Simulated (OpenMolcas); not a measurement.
# A workflow on BOF (fluoro(oxo)borane)

Aim: a single-point energy (UHF/STO-3G), then the energy (CASSCF(6,6)/STO-3G), then a single-point energy (CASPT2(6,6)/STO-3G), then the energy (SC-NEVPT2(6,6)/STO-3G) of BOF (fluoro(oxo)borane). 

Program for the calculation: OpenMolcas 26.06.

1 further run of the same task is left out (for a known fault of the program).

### 1 The system as given

The species is BOF (3 atoms), meant as a singlet with charge 0. SMILES: `O=BF`. The B2–F3 distance was set to 2.244 Å, away from the relaxed value. At this shape a bond of the SMILES string is far longer than usual.

Bond lengths: O1–B2 1.206 Å. A long bond or contact: B2–F3 2.244 Å.

### 2 The energy at UHF/STO-3G (run 1)

step1.inp reads:

```
* BFO Hartree-Fock

&GATEWAY
  BasLib=$CurrDir
  Coord
  3
  angstrom
  O        1.750843      -1.006381       0.854659
  B        0.788043      -0.452881       0.384659
  F       -1.003400       0.576800      -0.489800
  Basis=STO-3G
  Group=NoSym

&SEWARD

&SCF
  UHF
  Scramble=0.25
  PrOrbitals=1 1
```

The basis set STO-3G is read from a file made from the Basis Set Exchange's data (not shown).

Run with:

```console
$ export MOLCAS_MEM=1860
$ pymolcas step1.inp > step1.log
```

What it wrote, shortened:

```text
--- Start Module: gateway ---
[...]
--- Stop Module: gateway /rc=_RC_ALL_IS_WELL_ ---
--- Start Module: seward ---
[...]
      Basis functions           15
--- Stop Module: seward /rc=_RC_ALL_IS_WELL_ ---
--- Start Module: scf ---
[...]
       Convergence after  46 Iterations
[...]
::    Total SCF energy                               -196.1695011288
[...]
      Total spin, S                                     0.6509380020
[...]
      Total electronic charge=   22.000000
      Total            charge=   -0.000000
[...]
      Dipole Moment (debye):
      Origin of the operator (angstrom)=    0.3830   -0.2201    0.1869
                   X= -1.2561E+00               Y=  7.2210E-01               Z= -6.1313E-01           Total=  1.5732E+00
      Quadrupole Moment (debye*angstrom):
[...]
--- Stop Module: scf /rc=_RC_ALL_IS_WELL_ ---
[...]
```

It took 2.4 s on 1 thread of Arm Neoverse V1, shared host; peak memory 0.37 GiB.

### 3 A single-point energy at CASSCF(6,6)/STO-3G (run 2)

step2.inp reads:

```
&GATEWAY
  BasLib=$CurrDir
  Coord
  3
  angstrom
  O        1.750843      -1.006381       0.854659
  B        0.788043      -0.452881       0.384659
  F       -1.003400       0.576800      -0.489800
  Basis=STO-3G
  Group=NoSym

&SEWARD

&RASSCF
  FileOrb=$CurrDir/step1.UnaOrb
  Spin=1
  Nactel=6 0 0
  Inactive=8
  Ras2=6
  OrbListing=Nothing
```

The basis set STO-3G is read from a file made from the Basis Set Exchange's data (not shown).

Run with:

```console
$ export MOLCAS_MEM=1860
$ pymolcas step2.inp > step2.log
```

What it wrote, shortened:

```text
--- Start Module: gateway ---
[...]
--- Stop Module: gateway /rc=_RC_ALL_IS_WELL_ ---
--- Start Module: seward ---
[...]
      Basis functions           15
--- Stop Module: seward /rc=_RC_ALL_IS_WELL_ ---
--- Start Module: rasscf ---
[...]
      Number of active orbitals                  6
[...]
      Spin quantum number                      0.0
[...]
      Active orbitals                            6
[...]
      Number of CSFs                           175
[...]
      Number of root(s) required                 1
[...]
      Convergence after 11 iterations
[...]
      printout of CI-coefficients larger than  0.05 for root  1
      energy=    -196.271962
      conf/sym  111111     Coeff  Weight
             1  222000  -0.84734 0.71799
            11  220200   0.44307 0.19631
            18  2udud0   0.09291 0.00863
            26  u2du0d  -0.09291 0.00863
            31  202020   0.11339 0.01286
            39  ud20ud  -0.09920 0.00984
[...]
      Natural orbitals and occupation numbers for root  1
      sym 1:   1.923287   1.923287   1.557272   0.442568   0.076793   0.076793
      ************************************************************************************************************************
      *                                                    Final results                                                     *
[...]
::    RASSCF root number  1 Total energy:   -196.27196179
[...]
      Total electronic charge=   22.000000
      Total            charge=   -0.000000
[...]
      Dipole Moment (debye):
      Origin of the operator (angstrom)=    0.3830   -0.2201    0.1869
                   X= -7.7912E-01               Y=  4.4793E-01               Z= -3.8034E-01           Total=  9.7587E-01
      Quadrupole Moment (debye*angstrom):
[...]
--- Stop Module: rasscf /rc=_RC_ALL_IS_WELL_ ---
[...]
```

Run time: 1.9 s. Hardware: 1 thread of Arm Neoverse V1, shared host; peak memory 0.37 GiB.

### 4 A single-point energy at CASPT2(6,6)/STO-3G (run 3)

step3.inp reads:

```
* BFO CASPT2
&GATEWAY
BasLib = $CurrDir
Coord
3
angstrom
O        1.750843      -1.006381       0.854659
B        0.788043      -0.452881       0.384659
F       -1.003400       0.576800      -0.489800
Basis = STO-3G
Group = NoSym
&SEWARD
&RASSCF
FileOrb = $CurrDir/step2.RasOrb
Spin = 1
Nactel = 6 0 0
Inactive = 8
Ras2 = 6
OrbListing = Nothing
&CASPT2
Imaginary = 0.1
Frozen = 3
```

The basis set STO-3G is read from a file made from the Basis Set Exchange's data (not shown).

Run with:

```console
$ export MOLCAS_MEM=1860
$ pymolcas step3.inp > step3.log
```

What it wrote:

```text
--- Start Module: gateway ---

                                              &GATEWAY

                       available to each process: 1.9 GB of memory, 1 thread

 Basis Set     1 Label: O.STO-3G
 Basis set is read from library:.
 basistype.tbl is not found

 Basis Set     2 Label: B.STO-3G
 Basis set is read from library:.
 basistype.tbl is not found

 Basis Set     3 Label: F.STO-3G
 Basis set is read from library:.
 basistype.tbl is not found

++    Symmetry information:
      ---------------------

                    Character Table for C1

                             E
                    a        1  x, y, xy, Rz, z, xz, Ry, yz, Rx, I
--

++    Basis set information:
      ----------------------

      Basis set label: O.STO-3G.........

      Electronic valence basis set:
      ------------------
      Associated Effective Charge   8.000000 au
      Associated Actual Charge      8.000000 au
      Nuclear Model: Point charge

      Shell  nPrim  nBasis  Cartesian Spherical Contaminant
         s       6       2        X
         p       3       1        X

      Basis set label: B.STO-3G.........

      Electronic valence basis set:
      ------------------
      Associated Effective Charge   5.000000 au
      Associated Actual Charge      5.000000 au
      Nuclear Model: Point charge

      Shell  nPrim  nBasis  Cartesian Spherical Contaminant
         s       6       2        X
         p       3       1        X

      Basis set label: F.STO-3G.........

      Electronic valence basis set:
      ------------------
      Associated Effective Charge   9.000000 au
      Associated Actual Charge      9.000000 au
      Nuclear Model: Point charge

      Shell  nPrim  nBasis  Cartesian Spherical Contaminant
         s       6       2        X
         p       3       1        X
--

++    Molecular structure info:
      -------------------------

                    ************************************************
                    **** Cartesian Coordinates / bohr, angstrom ****
                    ************************************************

     Center  Label                x              y              z                     x              y              z
        1      O1               3.308614      -1.901784       1.615071              1.750843      -1.006381       0.854659
        2      B2               1.489185      -0.855821       0.726900              0.788043      -0.452881       0.384659
        3      F3              -1.896151       1.089994      -0.925588             -1.003400       0.576800      -0.489800

                    ***************************************
                    *    InterNuclear Distances / bohr    *
                    ***************************************

               1 O1            2 B2            3 F3
    1 O1       0.000000
    2 B2       2.278861        0.000000
    3 F3       6.518839        4.239978        0.000000

                    *******************************************
                    *    InterNuclear Distances / angstrom    *
                    *******************************************

               1 O1            2 B2            3 F3
    1 O1       0.000000
    2 B2       1.205921        0.000000
    3 F3       3.449621        2.243700        0.000000
--

            Nuclear Potential Energy             39.21080137 au

--- Stop Module: gateway /rc=_RC_ALL_IS_WELL_ ---

--- Start Module: seward ---

                                              &SEWARD

                       available to each process: 1.9 GB of memory, 1 thread

               SEWARD will generate:
                  Multipole Moment integrals up to order  2
                  Kinetic Energy integrals
                  Nuclear Attraction integrals (point charge)
                  One-Electron Hamiltonian integrals
                  Velocity integrals
                  Orbital angular momentum around (  0.7237  -0.4159   0.3533 )
                  Velocity quadrupole around (  0.7237  -0.4159   0.3533 )
                  Two-Electron Repulsion integrals

                   Integrals are discarded if absolute value <: 1.00E-14
                   Integral cutoff threshold is set to       <: 1.00E-16

            Nuclear Potential Energy             39.21080137 au

      Basis set specifications :
      Symmetry species         a
      Basis functions           15

--- Stop Module: seward /rc=_RC_ALL_IS_WELL_ ---

--- Start Module: rasscf ---

                                              &RASSCF

                       available to each process: 1.9 GB of memory, 1 thread

      Header of the ONEINT file:
      --------------------------

      OrdInt status: non-squared

      Cartesian coordinates in angstrom:
      -----------------------------------------------------
      No.  Label        X            Y            Z
      -----------------------------------------------------
       1   O1         1.75084300  -1.00638100   0.85465900
       2   B2         0.78804300  -0.45288100   0.38465900
       3   F3        -1.00340000   0.57680000  -0.48980000
      -----------------------------------------------------
      Nuclear repulsion energy =   39.21080137

++    Wave function specifications:
      -----------------------------

      Number of closed shell electrons          16
      Number of electrons in active shells       6
      Max number of holes in RAS1 space          0
      Max nr of electrons in RAS3 space          0
      Number of inactive orbitals                8
      Number of active orbitals                  6
      Number of secondary orbitals               1
      Spin quantum number                      0.0
      State symmetry                             1
--

++    Orbital specifications:
      -----------------------

      Symmetry species                           1
                                                 a
      Frozen orbitals                            0
      Inactive orbitals                          8
      Active orbitals                            6
      RAS1 orbitals                              0
      RAS2 orbitals                              6
      RAS3 orbitals                              0
      Secondary orbitals                         1
      Deleted orbitals                           0
      Number of basis functions                 15
--

++    CI expansion specifications:
      ----------------------------

      Number of CSFs                           175
      Number of spin combinations              210
      Number of determinants                   400
      Number of root(s) required                 1
      Root chosen for geometry opt.              1
      CI root used                               1

      highest root included in the CI            1
      max. size of the explicit Hamiltonian    175
--

++    Optimization specifications:
      ----------------------------

      RASSCF algorithm: Conventional
      Maximum number of macro iterations       200
      Maximum number of SX iterations          100
      Threshold for RASSCF energy            1.000E-08
      Threshold for max MO rotation          1.000E-01
      Threshold for max BLB element          1.000E-04
      Level shift parameter                  5.000E-01
      Make Quasi-Newton update
--

      The MO-coefficients are taken from the file:
      step2.RasOrb
      Title: RASSCF average (pseudo-natural) orbitals

      Total molecular charge    0.00

      ************************************************************************************************************************
      *                                            Wave function control section                                             *
      ************************************************************************************************************************

                                         RASSCF iterations: Energy and convergence statistics
                                         ----------------------------------------------------

          iter iter root      energy       change     param      element    value   shift minimum  type update hh:mm:ss
 Nr of preliminary CI iterations:   1
        1   1    3    1  -196.27196179    0.00E+00  -3.07E-05    4  12 1  1.69E-05   0.10   0.00    SX    NO    0:00:00
        2   1    3    1  -196.27196179   -1.53E-09  -1.17E-05    4  12 1  6.19E-06   0.10   0.00    SX    NO    0:00:00
        3   1    3    1  -196.27196179   -3.64E-10  -1.09E-05    7  12 1 -5.57E-06   0.10   0.00    SX    NO    0:00:00
        4   1    3    1  -196.27196179   -1.90E-10   1.01E-05    7  12 1 -5.19E-06   0.10   0.00    SX    NO    0:00:00
      Convergence after  4 iterations
        5   1    3    1  -196.27196179   -1.46E-10   1.01E-05    7  12 1 -4.83E-06   0.10   0.00    SX    NO    0:00:00

      ************************************************************************************************************************
                                                      Wave function printout:
                       occupation of active orbitals, and spin coupling of open shells (u,d: Spin up or down)
      ************************************************************************************************************************

      Note: transformation to natural orbitals
      has been made, which may change the order of the CSFs.

      printout of CI-coefficients larger than  0.05 for root  1
      energy=    -196.271962
      conf/sym  111111     Coeff  Weight
             1  222000  -0.84734 0.71799
            11  220200   0.44307 0.19631
            18  2udud0   0.09240 0.00854
            26  u2du0d  -0.09240 0.00854
            31  202020   0.11227 0.01260
            39  ud20ud  -0.09696 0.00940
            46  022002   0.11227 0.01260
            55  uu20dd  -0.09807 0.00962
           120  200220  -0.05994 0.00359
           127  ud02ud   0.05181 0.00268
           135  020202  -0.05994 0.00359
           157  uu02dd   0.05121 0.00262

      Natural orbitals and occupation numbers for root  1
      sym 1:   1.923285   1.923285   1.557276   0.442564   0.076795   0.076795

      ************************************************************************************************************************
      *                                                    Final results                                                     *
      ************************************************************************************************************************

++    Final optimization conditions:
      ------------------------------

      Average CI energy                            -196.27196179
      RASSCF energy for state  1                   -196.27196179
      Super-CI energy                                -0.00000000
      RASSCF energy change                           -0.00000000
      Max change in MO coefficients               9.544E-06
      Max non-diagonal density matrix element     1.013E-05
      Maximum BLB matrix element                 -4.827E-06
      (orbital pair   7,  12 in symmetry   1)
      Norm of electronic gradient            6.058E-06
--

      Final state energy(ies):
      ------------------------

::    RASSCF root number  1 Total energy:   -196.27196179
      Von Neumann Entropy (Root   1) =  1.23227

      Mulliken population analysis for root number:  1
      -----------------------------------------------

++    Molecular charges:
      ------------------

      Mulliken charges per centre
      ---------------------------

                O1      B2      F3
      Total    8.1999  4.7964  9.0037

      N-E     -0.1999  0.2036 -0.0037

      Total electronic charge=   22.000000

      Total            charge=   -0.000000
--

      Expectation values of various properties for root number:  1
      -----------------------------------------------------------

++    Molecular properties:
      ---------------------

      Charge (e):
                      =   -0.0000
      Dipole Moment (debye):
      Origin of the operator (angstrom)=    0.3830   -0.2201    0.1869
                   X= -7.7907E-01               Y=  4.4790E-01               Z= -3.8031E-01           Total=  9.7581E-01
      Quadrupole Moment (debye*angstrom):
      Origin of the operator (angstrom)=    0.3830   -0.2201    0.1869
                  XX= -1.4641E+01              XY=  1.1898E+00              XZ= -1.0104E+00              YY= -1.3255E+01
                  YZ=  5.8086E-01              ZZ= -1.3064E+01
      In traceless form (debye*angstrom)
                  XX= -1.4812E+00              XY=  1.7847E+00              XZ= -1.5157E+00              YY=  5.9757E-01
                  YZ=  8.7129E-01              ZZ=  8.8361E-01
--

      Average orbitals are written to the RASORB file
      Natural orbitals for root   1 are written to the RASORB.1 file
      Spin density orbitals for root   1 are written to the SPDORB.1 file

--- Stop Module: rasscf /rc=_RC_ALL_IS_WELL_ ---

--- Start Module: caspt2 ---

                                              &CASPT2

                       available to each process: 1.9 GB of memory, 1 thread

 ###############################################################################
 ###    WARNING: User changed nr of frozen orbitals.                         ###
 ###############################################################################

++    Wave function specifications:
      -----------------------------

      Number of closed shell electrons          10
      Number of electrons in active shells       6
      Max number of holes in RAS1 space          0
      Max number of electrons in RAS3 space      0
      Number of inactive orbitals                5
      Number of active orbitals                  6
      Number of secondary orbitals               1
      Spin quantum number                      0.0
      State symmetry                             1
      Number of CSFs                           175
      Number of CASSCF root(s) available         1
      CASPT2 state passed to geometry opt.       1
      A file JOBMIX will be created
      This is a CASSCF or RASSCF reference function
--

++    Orbital specifications:
      -----------------------

      Symmetry species                           1
                                                 a
      Frozen orbitals                            3
      Inactive orbitals                          5
      Active orbitals                            6
      Secondary orbitals                         1
      Deleted orbitals                           0
      Number of basis functions                 15
--

++    CASPT2 specifications:
      ----------------------

      Type of calculation                        SS-CASPT2
      Fock operator                              state-specific
      IPEA shift                                 0.25
      Real shift                                 0.00
      Imaginary shift                            0.10
      The input orbitals will be transformed to quasi-canonical
--

--------------------------------------------------------------------------------
 Estimated memory requirements:
  POLY3 :                   262414
  RHS:                      275884
  SIGMA :                   254320
  PRPCTL:                        0
 Available workspace:    232487074

++ CASPT2 computation for group   1

********************************************************************************
 Multi-State initialization phase begins for group   1
--------------------------------------------------------------------------------
********************************************************************************
 Compute H0 matrices for state    1
--------------------------------------------------------------------------------
--------------------------------------------------------------------------------
 H0 matrices have been computed.

********************************************************************************
  CASPT2 EQUATION SOLUTION
--------------------------------------------------------------------------------
 Invalid disk address                    -8
 I/O error in DaFile_checkarg
 Unit =                    45

--- Stop Module: caspt2 /rc=-6 ---

.########################.
.# Non-zero return code #.
.########################.

    Timing: Wall=1.55 User=1.17 System=0.37
```

Wall time 1.8 s (1 thread of Arm Neoverse V1, shared host); peak memory 0.37 GiB.

The job broke off with an error.

[end of part 1 of 2]
